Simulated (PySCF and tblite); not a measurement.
The numbers below are computed, except where a source is named.
Barrier and rate of a ring inversion

System: C4H8S, numbered as in [CH2:1]1[CH2:2][CH2:3][S:4][CH2:5]1.

Motion: inversion of the 5-membered ring (1–2–3–4–5). Geometries: B3LYP-D3(BJ)/def2-SVP; energies: PBE0/pcSseg-1 + D3(BJ), IEF-PCM chloroform; zero-point and thermal terms from GFN2-xTB harmonic modes (soft modes blended into free rotors). Rates follow Eyring's equation with the number of equivalent paths and no tunnelling. (PySCF 2.14 with density fitting, tblite 0.8.)

| point | symmetry | E(GFN2) kcal/mol | E(DFT) kcal/mol | ZPE change kcal/mol | lowest mode cm⁻¹ | dipole D |
| --- | --- | --- | --- | --- | --- | --- |
| start (twist) | C2 | 0.0 | 0.0 | 0.00 | 108 | 2.75 |
| saddle (envelope) | Cs | 2.5 | 2.5 | -0.07 | 66i | 2.47 |
| end (twist) | C2 | 0.0 | 0.0 | 0.00 | 108 | 2.75 |

| Quantity | Value |
| --- | --- |
| Electronic barrier | 2.5 kcal/mol |
| Barrier with zero-point energy | 2.5 kcal/mol |
| ΔH‡ (298 K) | 2.1 kcal/mol |
| ΔS‡ (298 K, symmetry apart) | -2.6 cal/(mol K) |
| Paths | 2 equivalent paths |
| End point | the same structure with atoms interchanged, or its mirror image |
| Mean lifetime of the start against this motion at 298 K | 10 ps |
| Cost | 97 s on 1 thread of Intel Xeon Platinum 8488C, shared host (rough), peak memory 0.78 GiB, launched as `OMP_NUM_THREADS=1 python ens_run.py task.json out` |

```csv
T/K,ΔG‡ kcal/mol,k s⁻¹
200,2.7,1×10¹⁰
250,2.8,4.1×10¹⁰
298,2.9,1×10¹¹
350,3.0,2×10¹¹
400,3.1,3.3×10¹¹
```

ΔG and ΔG‡ leave out symmetry numbers and mirror images; rates count paths: 2 out.
